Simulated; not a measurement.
SiC⁺, doublet in 6-31G: errors against full CI

Geometry: that of the SiC, triplet, kept fixed. The quartet lies 1.0 eV lower here.

```xyz
2

Si    0.0000    0.0000    0.0000
C     0.0000    0.0000    1.7100
```

Basis 6-31G. Correlated methods freeze the noble-gas cores, which leaves 7 electrons in 16 orbitals. R marks a restricted (for open shells ROHF) determinant, U an unrestricted one. Active spaces: valence = (7e, 8o) chosen from the atoms' valence shells.

Full CI is exact within this basis and frozen core; it isn't the basis-set limit. The frozen core follows each run's orbitals, which can shift R against U totals by a few meV.

Coupled cluster chose its determinant by a search with trial CCSD, here up to 0.64 eV above the lowest Hartree–Fock solution of its kind.

The determinant under CISD fills its π shells in a way that full CI's natural occupations don't show, so these levels stand on another configuration than full CI's state and aren't compared.

The UHF ⟨S²⟩ is 1.939, the T1 diagnostic (RCCSD) is 0.0981 and the largest doubles amplitude (RCCSD) is 0.211. The T1 diagnostic (UCCSD) is 0.0811.

| level | E − E(determinant under the R cluster runs) (eV) |
| --- | --- |
| RCCSD | -4.5071 |
| RCCSD(T) | -4.8265 |

(1) Estimate how far full CI in 6-31G lies from RCCSD(T). The table doesn't fix it; the size of (T) and the diagnostics are the guide.

(1) Full CI in 6-31G lies 2.09 mEh below RCCSD(T), which is 18 % of the (T) step (-11.74 mEh). T1 is raised, a doubles amplitude is large, but (T) still catches most of what CCSD lacks. The miss exceeds 1 kcal/mol.

The other levels:

| level | E − E(full CI) (mEh) | share of correlation (%) | wall time |
| --- | --- | --- | --- |
| RHF† | 155.96 | – | – |
| UHF† | 102.84 | – | – |
| UMP2† | 39.74 | – | – |
| UCCSD*† | -7.01 | – | – |
| UCCSD(T)*† | -17.61 | – | 4.6 s |
| BCCD(T)* | 4.43 | 97.53 | 2.9 s |
| RCCSDT | 1.83 | 98.98 | – |
| UCCSDT*† | -30.60 | – | – |
| RCCSDT(Q) | -0.08 | 100.04 | 6.5 s |
| UCCSDT(Q)*† | -35.69 | – | 9.5 s |
| RCCSDTQ | 0.24 | 99.87 | 27 s |
| UCCSDTQ*† | -36.59 | – | 36 s |
| CASSCF (valence space) | 24.31 | 86.45 | – |
| NEVPT2 (valence space) | 6.42 | 96.42 | 3.1 s |
| MRCISD (valence space) | 0.66 | 99.63 | – |
| MRCISD+Q (valence space) | 0.31 | 99.83 | 4.1 s |

An asterisk marks runs whose energy the program itself flagged as in doubt. A dagger marks rows that describe another state than the reference (another or a broken symmetry, a higher spin or other natural occupations), so the difference holds a gap between states beside the method's error.

The correlation energy at full CI, counted from the determinant under the R cluster runs, is -4.883 eV. That run took 12 s on 1 thread of Intel Xeon Platinum 8259CL, shared host over 254,800 determinants.

Run but not shown, since their state, orbitals or frozen core can't be matched to the reference's or they repeat it: RMP2, CISD, CISDTQ.

Times hold each run's SCF and search for its determinant on a shared host, so for small cases they say little of a method's own cost; they ran on 1 thread of Intel Xeon Platinum 8259CL.

Unrestricted levels hold only the spin's projection, and here they fall towards a lower state of higher spin.

The full-CI state has the irrep B2 of C2v, in the program's axes (one component, if the state is degenerate).

Natural occupations of full CI about the gap: 1.969 1.808 1.731 0.959 0.263 0.169 0.061 0.020 0.006 0.004; effectively unpaired electrons, Σ n²(2−n)², 1.66.
